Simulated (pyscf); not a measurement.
PySCF, gas phase, ωB97X-D3(BJ)/def2-SVP geometries.

### Question
Estimate by transition-state theory the rate constant of O=Cr(=O)(SH)–Cl (SMILES [O]=[Cr](=[O])([SH])[Cl]) + HCl (SMILES Cl) -> O=Cr(=O)(Cl)–Cl (SMILES [O]=[Cr](=[O])([Cl])[Cl]) + H₂S (SMILES S) (singlet surface; Cr–S, Cl–H broken, Cl–Cr, H–S formed) at 900 K, with ωB97M-D3(BJ)/def2-TZVP energies (ideal gas, 1 atm, RRHO with modes under 100 cm⁻¹ raised to 100, one conformer, R ln 2 for chiral ones without a mode under 150 cm⁻¹; no tunnelling).

### Answer
The electronic barrier is 19.1 kcal/mol and the thermal terms add +31.3, so ΔG‡ = 50.4 kcal/mol. With k_BT/h = 1.88e+13 s⁻¹ and RT = 1.788 kcal/mol, and a volume of 1.23e-19 cm³ per molecule at 1 atm, k = 1.3e-18 cm³ molecule⁻¹ s⁻¹. Wigner's tunnelling factor for 507i cm⁻¹ would be 1.03. A shift of 1 kcal/mol in the barrier changes k by a factor 1.7. One saddle was located; it need not be the lowest between these sides.
